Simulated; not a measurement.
Input (PBE0/def2-TZVP):

Input:
```yaml
crystal:
  periodic: [false, false, false]
  atoms:
    - {symbol: Si, position_ang: [-0.49841970, 0.00486093, 0.06399349]}
    - {symbol: F, position_ang: [1.09456165, -0.01067492, -0.14053381]}
    - {symbol: H, position_ang: [-0.98411482, 1.37715731, -0.18646318]}
    - {symbol: H, position_ang: [-1.09796832, -0.94325675, -0.89696433]}
    - {symbol: H, position_ang: [-0.79109593, -0.40587932, 1.45232295]}
basis:
  gaussian:
    orbitals: def2-TZVP
hamiltonian:
  xc: {name: PBE0}
relax: {f_tol: 0.003, max_steps: 100}
```

Output:

```
Functional definition: PBE0
integrals: 0.02 GiB planned
556 factors; their error is unknown
0.14 GiB of the device are held for the grids
0.24 GiB of device memory are held for the factors and their scratch space
mean field: 0.27 GiB planned
mean field evaluation 1: about -10638.8726 eV, gradient 3.0e1 eV
mean field evaluation 2: about -10637.2564 eV, gradient 4.6e1 eV
mean field evaluation 4: about -10640.1042 eV, gradient 4.5e-1 eV
mean field evaluation 8: about -10640.1485 eV, gradient 3.4e-3 eV
mean field -10640.14850291 eV, -391.0182453303 hartree, gradient 4.3e-5 eV, S^2 0.000000; 0 other end points of the search recorded, 0 dependent functions left out
the calculation of the forces begins
reference -10640.14852731 eV, -391.0182462269 hartree; 13, 13 occupied and 73, 73 virtual orbitals, 556 factors
relax step   1: F+E_penalty+E_count = -10640.14850291 eV  Δ(F+E_penalty+E_count) = +0.000e0 eV  max|allowed force component| = 2.685e-1 eV/Å  Δτ_max = 0.0000 Å  (22 SCF iters, accepted)
these checks for a lower state are left out or cut short: starts, cluster_reference, orbital_swaps, neighbouring_geometries, increment
integrals: 0.02 GiB planned
556 factors; their error is unknown
0.14 GiB of the device are held for the grids
0.24 GiB of device memory are held for the factors and their scratch space
mean field: 0.27 GiB planned
mean field evaluation 16: about -10640.1494 eV, gradient 1.1e-4 eV
mean field -10640.14938795 eV, -391.0182778548 hartree, gradient 1.7e-5 eV, S^2 0.000000; 0 other end points of the search recorded, 0 dependent functions left out
the calculation of the forces begins
reference -10640.14941236 eV, -391.0182787518 hartree; 13, 13 occupied and 73, 73 virtual orbitals, 556 factors
relax step   2: F+E_penalty+E_count = -10640.14938795 eV  Δ(F+E_penalty+E_count) = -8.850e-4 eV  max|allowed force component| = 1.493e-1 eV/Å  Δτ_max = 0.0032 Å  (21 SCF iters, accepted)
these checks for a lower state are left out or cut short: starts, cluster_reference, orbital_swaps, neighbouring_geometries, increment
integrals: 0.02 GiB planned
556 factors; their error is unknown
0.14 GiB of the device are held for the grids
0.24 GiB of device memory are held for the factors and their scratch space
mean field: 0.27 GiB planned
mean field -10640.14967515 eV, -391.0182884094 hartree, gradient 2.3e-5 eV, S^2 0.000000; 0 other end points of the search recorded, 0 dependent functions left out
the calculation of the forces begins
reference -10640.14969956 eV, -391.0182893063 hartree; 13, 13 occupied and 73, 73 virtual orbitals, 556 factors
relax step   3: F+E_penalty+E_count = -10640.14967515 eV  Δ(F+E_penalty+E_count) = -2.872e-4 eV  max|allowed force component| = 7.574e-3 eV/Å  Δτ_max = 0.0022 Å  (21 SCF iters, accepted)
these checks for a lower state are left out or cut short: starts, cluster_reference, orbital_swaps, neighbouring_geometries, increment
integrals: 0.02 GiB planned
556 factors; their error is unknown
0.14 GiB of the device are held for the grids
0.24 GiB of device memory are held for the factors and their scratch space
mean field: 0.27 GiB planned
mean field evaluation 32: about -10640.1497 eV, gradient 4.9e-6 eV
mean field -10640.14967722 eV, -391.0182884852 hartree, gradient 4.9e-6 eV, S^2 0.000000; 0 other end points of the search recorded, 0 dependent functions left out
the calculation of the forces begins
reference -10640.14970162 eV, -391.0182893822 hartree; 13, 13 occupied and 73, 73 virtual orbitals, 556 factors
relax step   4: F+E_penalty+E_count = -10640.14967722 eV  Δ(F+E_penalty+E_count) = -2.064e-6 eV  max|allowed force component| = 3.658e-4 eV/Å  Δτ_max = 0.0003 Å  (17 SCF iters, accepted)
integrals: 0.02 GiB planned
556 factors; their error is unknown
0.14 GiB of the device are held for the grids
0.24 GiB of device memory are held for the factors and their scratch space
mean field: 0.27 GiB planned
mean field -10640.14967722 eV, -391.0182884852 hartree, gradient 2.1e-5 eV, S^2 0.000000; 1 other end points of the search recorded, 0 dependent functions left out
the calculation of the forces begins
reference -10640.14970162 eV, -391.0182893822 hartree; 13, 13 occupied and 73, 73 virtual orbitals, 556 factors
Total energy: -10640.14970162 eV, -391.0182893822 hartree
Atom 0 at    -0.495538     0.004833     0.063624 Å, force     0.000336    -0.000003    -0.000043 eV/Å
Atom 1 at     1.091318    -0.010643    -0.140118 Å, force    -0.000220     0.000002     0.000028 eV/Å
Atom 2 at    -0.984068     1.380990    -0.187346 Å, force    -0.000032    -0.000366     0.000088 eV/Å
Atom 3 at    -1.098240    -0.945928    -0.899838 Å, force    -0.000001     0.000255     0.000278 eV/Å
Atom 4 at    -0.790509    -0.407044     1.456033 Å, force    -0.000083     0.000112    -0.000351 eV/Å
Dipole moment:    -0.262263     0.002558     0.033672 e Å
```
